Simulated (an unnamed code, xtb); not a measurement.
Species: S2 (charge 0, triplet). SMILES: S=S

Atoms: S1, S2. Bonds: S1-S2.

Optimised bond lengths (Å) and angles (degrees) at several levels: GFN-FF with xtb; GFN2-xTB with xtb; HF/def2-TZVP with the unnamed code.

```csv
coordinate,GFN-FF,GFN2-xTB,HF/def2-TZVP
S1-S2,1.803,1.900,1.863
```
